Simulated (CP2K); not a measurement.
# C3H3F (SMILES FC1C=C1): a chain of runs

Aim: a geometry optimisation (IPEA1-xTB), then the harmonic vibrations of C3H3F. 

The calculation is run with CP2K 2026.2.

## Step 1: Starting point

C3H3F has 7 atoms, charge 0, and is taken as a singlet. SMILES: `FC1C=C1`. Geometry: relaxed at GFN2-xTB. The run starts from this shape.

Bond lengths: F1–C2 1.385 Å, C2–C3 1.479 Å, C2–C4 1.479 Å, C3–C4 1.307 Å, C2–H5 1.083 Å, C3–H6 1.062 Å, C4–H7 1.062 Å. Some angles: F1–C2–C3 118.3°, F1–C2–C4 118.3°, C3–C2–C4 52.4°, C2–C3–C4 63.8°, C2–C4–C3 63.8°, F1–C2–H5 108.3°, C3–C2–H5 125.0°, C4–C2–H5 125.1°, C2–C3–H6 145.4°, C4–C3–H6 150.7°.

## Step 2: A geometry optimisation at IPEA1-xTB (run 1)

molecule.xyz

```xyz
7

F     -1.537360    -0.970450     0.017360
C     -0.529700    -0.139390    -0.444000
C      0.186550     0.705570     0.536690
C      0.837320    -0.333940     0.085770
H     -0.768090     0.152530    -1.459660
H      0.119260     1.549810     1.176790
H      1.692010    -0.964130     0.087050
```

run.inp

```
&FORCE_EVAL
 METHOD Quickstep
 &DFT
  &QS
   METHOD XTB
   EPS_DEFAULT 1.0E-10
   &XTB
    GFN_TYPE TBLITE
    &TBLITE
     METHOD IPEA1
    &END TBLITE
    CHECK_ATOMIC_CHARGES F
   &END XTB
  &END QS
  &POISSON
   PERIODIC NONE
   POISSON_SOLVER ANALYTIC
  &END POISSON
  &SCF
   SCF_GUESS ATOMIC
   EPS_SCF 1.0E-07
   MAX_SCF 150
   ADDED_MOS 4
   &DIAGONALIZATION
    ALGORITHM STANDARD
   &END DIAGONALIZATION
   &MIXING
    METHOD DIRECT_P_MIXING
    ALPHA 0.4
   &END MIXING
   &SMEAR ON
    METHOD FERMI_DIRAC
    ELECTRONIC_TEMPERATURE [K] 300
   &END SMEAR
  &END SCF
  &PRINT
   &MOMENTS
    PERIODIC F
    REFERENCE COM
    MAX_MOMENT 1
   &END MOMENTS
   &MULLIKEN OFF
   &END MULLIKEN
   &HIRSHFELD OFF
   &END HIRSHFELD
  &END PRINT
 &END DFT
 &SUBSYS
  &CELL
   ABC 19.2 18.5 18.6
   PERIODIC NONE
  &END CELL
  &TOPOLOGY
   COORD_FILE_NAME molecule.xyz
   COORD_FILE_FORMAT XYZ
   &CENTER_COORDINATES
   &END CENTER_COORDINATES
  &END TOPOLOGY
 &END SUBSYS
&END FORCE_EVAL
&MOTION
 &GEO_OPT
  OPTIMIZER LBFGS
  MAX_ITER 100
  MAX_FORCE 1.0E-04
  RMS_FORCE 6.7E-05
 &END GEO_OPT
 &PRINT
  &TRAJECTORY
   &EACH
    GEO_OPT 1
   &END EACH
  &END TRAJECTORY
  &FORCES ON
   &EACH
    GEO_OPT 1
   &END EACH
  &END FORCES
  &RESTART OFF
  &END RESTART
  &RESTART_HISTORY OFF
  &END RESTART_HISTORY
 &END PRINT
&END MOTION
&GLOBAL
 PROJECT run
 RUN_TYPE GEO_OPT
 PRINT_LEVEL LOW
&END GLOBAL
```

The run is started by

```bash
$ OMP_NUM_THREADS=1 cp2k.psmp -i run.inp > run.out 2>&1
```

What it wrote:

```text
CP2K| version string:                                       CP2K version 2026.2
 CP2K| Input file name                                                   run.inp

 GLOBAL| Basis set file name                                           BASIS_SET
 GLOBAL| Potential file name                                           POTENTIAL
 GLOBAL| Coordinate file name                                       molecule.xyz
 GLOBAL| Method name                                                        CP2K
 GLOBAL| Project name                                                        run
 GLOBAL| Run type                                                        GEO_OPT
 GLOBAL| FFT library                                                       FFTW3
 GLOBAL| Diagonalization library                                       ScaLAPACK
 GLOBAL| Global print level                                                  LOW
 GLOBAL| Total number of message passing processes                             1
 GLOBAL| Number of threads for this process                                    1
 GLOBAL| CPU model name                                                  UNKNOWN

 GENERATE|  Preliminary Number of Bonds generated:                             0
 GENERATE|  Achieved consistency in connectivity generation.

                  #####   #####        #     #   #     #       #
                 #     # #     #      #    ##### #     #   # #####  ####
                 #     # #           #       #   ###   #       #   #    #
                 #     #  #####     #        #   #  #  #   #   #   ######
                 #   # #       #   #         #   #   # #   #   #   #
                 #    #  #     #  #          #   #  #  # # #   #    #   #
                  #### #  #####  #           #   ###   ##  #   #     ###

                                   IPEA1-xTB
                                 Version 0.0

 TOTAL NUMBERS AND MAXIMUM NUMBERS

  Total number of            - Atomic kinds:                                   3
                             - Atoms:                                          7
                             - Shell sets:                                    18
                             - Shells:                                        18
                             - Primitive Cartesian functions:                117
                             - Cartesian basis functions:                     26
                             - Spherical basis functions:                     26

  Maximum angular momentum of the orbital basis functions:                     1

 SCF PARAMETERS         Density guess:                                    ATOMIC
                        --------------------------------------------------------
                        max_scf:                                             150
                        max_scf_history:                                       0
                        max_diis:                                              4
                        --------------------------------------------------------
                        eps_scf:                                        1.00E-07
                        eps_scf_history:                                0.00E+00
                        eps_diis:                                       1.00E-01
                        eps_eigval:                                     1.00E-05
                        --------------------------------------------------------
                        level_shift [a.u.]:                             0.000000
                        added MOs                                        15    0
                        --------------------------------------------------------
                        Mixing method:                           DIRECT_P_MIXING
                        --------------------------------------------------------
                        Smear method:                                FERMI_DIRAC
                        Electronic temperature [K]:                        300.0
                        Electronic temperature [a.u.]:                  9.50E-04
                        Accuracy threshold:                             1.00E-10
                        --------------------------------------------------------
                        No outer SCF

 *******************************************************************************
 ***                     STARTING GEOMETRY OPTIMIZATION                      ***
 ***                                 L-BFGS                                  ***
 *******************************************************************************

 L-BFGS| RUNNING THE L-BFGS-B CODE
 L-BFGS| Machine precision = 2.220D-16

 L-BFGS| N =           21    M =            5
 L-BFGS| This problem is unconstrained.

 L-BFGS| At X0         0 variables are exactly at the bounds

 --------------------------
 OPTIMIZATION STEP:      1
 --------------------------

 Extrapolation method: initial_guess

 Number of electrons:                                                         22
 Number of occupied orbitals:                                                 11
 Number of molecular orbitals:                                                26

 Number of orbital functions:                                                 26
 Number of independent orbital functions:                                     26

 SCF WAVEFUNCTION OPTIMIZATION

[... 18 lines left out ...]
  Core Hamiltonian energy:                                    -14.41301822105426
[... 9 lines left out ...]
  Total energy (extrapolated to T->0):                        -14.18164181802939
[... 39 lines left out ...]
  Core Hamiltonian energy:                                    -14.14168849513980
[... 9 lines left out ...]
  Total energy (extrapolated to T->0):                        -13.52353110829826
[... 37 lines left out ...]
  Core Hamiltonian energy:                                    -14.41068310399041
[... 9 lines left out ...]
  Total energy (extrapolated to T->0):                        -14.18171523554467
[... 21 lines left out ...]
 OPT| Maximum step size is converged                                          NO
[... 42 lines left out ...]
  *** SCF run converged in     9 steps ***
[... 10 lines left out ...]
  Total energy:                                               -14.18175788934513
[... 21 lines left out ...]
 OPT| Convergence limit for maximum step size                       0.0030000000
[... 31 lines left out ...]
  Step     Update method      Time    Convergence         Total energy    Change
[... 20 lines left out ...]
  Fermi energy:                                                -0.25428902069070
[... 17 lines left out ...]
 OPT| Total energy [hartree]                                      -14.1817720198
[... 18 lines left out ...]
 OPT| RMS gradient is converged                                               NO
[... 38 lines left out ...]
  Electronic entropic energy:                                  -0.00000000000000
[... 9 lines left out ...]
 TB_DIPOLE| Derivative [a.u.]       0.00000000       0.00000000       0.00000000
[... 26 lines left out ...]
 OPT| Convergence limit for RMS gradient                            0.0000670000
[... 36 lines left out ...]
  Non-self consistent dispersion energy:                       -0.00145408573455
[... 10 lines left out ...]
 TB_DIPOLE| Moment [Debye]          1.89292543       1.28110963      -0.22040167
[... 24 lines left out ...]
 OPT| Maximum gradient is converged                                           NO
[... 39 lines left out ...]
  Self-consistent dispersion energy:                            0.00000000000000
[... 10 lines left out ...]
 TB_DIPOLE| Moment [a.u.]           0.74494987       0.50440496      -0.08736669
[... 24 lines left out ...]
 OPT| Convergence limit for maximum gradient                        0.0001000000
[... 38 lines left out ...]
  Electrostatic energy:                                         0.01738245330109
[... 10 lines left out ...]
 TB_DIPOLE| Ref. Point [Bohr]      17.27268356      16.44562252      17.92131958
[... 22 lines left out ...]
 OPT| RMS step size is converged                                             YES
[... 40 lines left out ...]
  Repulsive potential energy:                                   0.21219701470980
[... 10 lines left out ...]
 TB_DIPOLE| Dipole type                                             non-periodic
[... 22 lines left out ...]
 OPT| Convergence limit for RMS step size                           0.0015000000
[... 40 lines left out ...]
  Core Hamiltonian energy:                                    -14.41002641097739
[... 9 lines left out ...]
  Total energy (extrapolated to T->0):                        -14.18180262172341
[... 21 lines left out ...]
 OPT| Maximum step size is converged                                         YES
[... 41 lines left out ...]
  *** SCF run converged in     8 steps ***
[... 10 lines left out ...]
  Total energy:                                               -14.18180356889369
[... 21 lines left out ...]
 OPT| Convergence limit for maximum step size                       0.0030000000
[... 31 lines left out ...]
  Step     Update method      Time    Convergence         Total energy    Change
[... 19 lines left out ...]
  Fermi energy:                                                -0.25416014277294
[... 17 lines left out ...]
 OPT| Total energy [hartree]                                      -14.1818039574
[... 18 lines left out ...]
 OPT| RMS gradient is converged                                               NO
[... 37 lines left out ...]
  Electronic entropic energy:                                  -0.00000000000000
[... 9 lines left out ...]
 TB_DIPOLE| Derivative [a.u.]       0.00000000       0.00000000       0.00000000
[... 26 lines left out ...]
 OPT| Convergence limit for RMS gradient                            0.0000670000
[... 36 lines left out ...]
  Non-self consistent dispersion energy:                       -0.00145431301535
[... 1 line left out ...]
  Electronic entropic energy:                                  -0.00000000000000
  Fermi energy:                                                -0.25415499515035

  Total energy:                                               -14.18180412242319
  Total energy (extrapolated to T->0):                        -14.18180412242319

 TB_DIPOLE| Dipole type                                             non-periodic
 TB_DIPOLE| Ref. Point [Bohr]      17.27300695      16.44568773      17.92184142
 TB_DIPOLE| Moment [a.u.]           0.74457454       0.50391804      -0.08721756
 TB_DIPOLE| Moment [Debye]          1.89251953       1.28083179      -0.22168490
 TB_DIPOLE| Derivative [a.u.]       0.00000000       0.00000000       0.00000000

 ENERGY| Total FORCE_EVAL ( QS ) energy [hartree]            -14.181804122423186

 L-BFGS| At iterate   13    f= -1.41818D+01    |proj g|=  3.62613D-05

 OPT| **************************************************************************
 OPT| Step number                                                             13
 OPT| Optimization method                                                  LBFGS
 OPT| Total energy [hartree]                                      -14.1818041224
 OPT| Effective energy change [hartree]                            -0.0000000272
 OPT| Decrease in energy                                                     YES
 OPT| Used time [s]                                                        0.015
 OPT|
 OPT| Maximum step size                                             0.0002326339
 OPT| Convergence limit for maximum step size                       0.0030000000
 OPT| Maximum step size is converged                                         YES
 OPT|
 OPT| RMS step size                                                 0.0001106993
 OPT| Convergence limit for RMS step size                           0.0015000000
 OPT| RMS step size is converged                                             YES
 OPT|
 OPT| Maximum gradient                                              0.0000362613
 OPT| Convergence limit for maximum gradient                        0.0001000000
 OPT| Maximum gradient is converged                                          YES
 OPT|
 OPT| RMS gradient                                                  0.0000138131
 OPT| Convergence limit for RMS gradient                            0.0000670000
 OPT| RMS gradient is converged                                              YES
 OPT| **************************************************************************
 OPT| Estimated peak process memory after this step [MiB]                    144

 *******************************************************************************
 ***                    GEOMETRY OPTIMIZATION COMPLETED                      ***
 *******************************************************************************

 write_final_structure: Optimization converged, writing XYZ file gladly:
  run-FINAL-1_13.xyz

 write_final_structure: Optimization converged, writing CIF file gladly:
  run-FINAL-1_13.cif

 write_final_structure: Done!

                    Reevaluating energy at the minimum

 Extrapolation method: ASPC

 Number of electrons:                                                         22
 Number of occupied orbitals:                                                 11
 Number of molecular orbitals:                                                26

 Number of orbital functions:                                                 26
 Number of independent orbital functions:                                     26

 SCF WAVEFUNCTION OPTIMIZATION

  Step     Update method      Time    Convergence         Total energy    Change
  ------------------------------------------------------------------------------
     1 TBLite/Diag 0.40E+00    0.0     7.6342E-12       -14.1818041224 -1.42E+01

  *** SCF run converged in     1 steps ***

  Core Hamiltonian energy:                                    -14.40984186080663
  Repulsive potential energy:                                   0.21213238091923
  Electrostatic energy:                                         0.01735967047955
  Self-consistent dispersion energy:                            0.00000000000000
  Non-self consistent dispersion energy:                       -0.00145431301535
  Correction for halogen bonding:                               0.00000000000000
  Electronic entropic energy:                                  -0.00000000000000
  Fermi energy:                                                -0.25415499515064

  Total energy:                                               -14.18180412242320
  Total energy (extrapolated to T->0):                        -14.18180412242320

 TB_DIPOLE| Dipole type                                             non-periodic
 TB_DIPOLE| Ref. Point [Bohr]      17.27300695      16.44568773      17.92184142
 TB_DIPOLE| Moment [a.u.]           0.74457454       0.50391804      -0.08721756
 TB_DIPOLE| Moment [Debye]          1.89251953       1.28083179      -0.22168490
 TB_DIPOLE| Derivative [a.u.]       0.00000000       0.00000000       0.00000000

 ENERGY| Total FORCE_EVAL ( QS ) energy [hartree]            -14.181804122423197

 MEMORY| Estimated peak process memory [MiB]                                 144

 -------------------------------------------------------------------------------
 -                                                                             -
 -                                T I M I N G                                  -
 -                                                                             -
 -------------------------------------------------------------------------------
 SUBROUTINE                       CALLS  ASD         SELF TIME        TOTAL TIME
                                MAXIMUM       AVERAGE  MAXIMUM  AVERAGE  MAXIMUM
 CP2K                                 1  1.0    0.002    0.002    0.254    0.254
 cp_geo_opt                           1  2.0    0.000    0.000    0.245    0.245
 geoopt_lbfgs                         1  3.0    0.000    0.000    0.245    0.245
 cp_eval_at                          16  4.9    0.002    0.002    0.240    0.240
 cp_opt_gopt_step                    13  4.0    0.002    0.002    0.239    0.239
 qs_forces                           15  6.0    0.001    0.001    0.234    0.234
 qs_energies                         16  6.9    0.001    0.001    0.198    0.198
 scf_env_do_scf                      16  7.9    0.000    0.000    0.138    0.138
 scf_env_do_scf_inner_loop          138  9.0    0.007    0.007    0.137    0.137
 qs_scf_new_mos                     138 10.0    0.001    0.001    0.111    0.111
 cp_dbcsr_plus_fm_fm_t              169 11.8    0.001    0.001    0.074    0.074
 dbcsr_multiply_generic             234 12.9    0.004    0.004    0.068    0.068
 calculate_dm_sparse                154 11.0    0.001    0.001    0.068    0.068
 init_scf_run                        16  7.9    0.000    0.000    0.038    0.038
 scf_env_initial_rho_setup           16  8.9    0.000    0.000    0.036    0.036
 -------------------------------------------------------------------------------

 -------------------------------------------------------------------------------
```

It took 0.44 s on 1 thread of Arm Neoverse V2, shared host.

Steps, from the record of the run:

| step | energy from the first frame kept (eV) | largest force (eV/Å) |
| --- | --- | --- |
| 1 | 0.0000 | 0.3843 |
| 2 | -0.0012 | 0.1204 |
| 3 | -0.0015 | 0.0989 |
| 4 | -0.0018 | 0.0710 |
| 5 | -0.0020 | 0.0453 |
| 6 | -0.0022 | 0.0706 |
| 7 | -0.0023 | 0.0343 |
| 8 | -0.0024 | 0.0201 |
| 9 | -0.0024 | 0.0435 |
| 10 | -0.0024 | 0.0179 |
| 11 | -0.0024 | 0.0119 |
| 12 | -0.0024 | 0.0069 |
| 13 | -0.0024 | 0.0019 |
| 14 | -0.0024 | 0.0019 |

After the run. Bond lengths: F1–C2 1.394 Å, C2–C3 1.482 Å, C2–C4 1.482 Å, C3–C4 1.311 Å, C2–H5 1.080 Å, C3–H6 1.064 Å, C4–H7 1.064 Å. Some angles: F1–C2–C3 117.6°, F1–C2–C4 117.6°, C3–C2–C4 52.5°, C2–C3–C4 63.8°, C2–C4–C3 63.8°, F1–C2–H5 108.7°, C3–C2–H5 125.4°, C4–C2–H5 125.4°, C2–C3–H6 144.8°, C4–C3–H6 151.4°.

(Continued in part 2 of 2.)
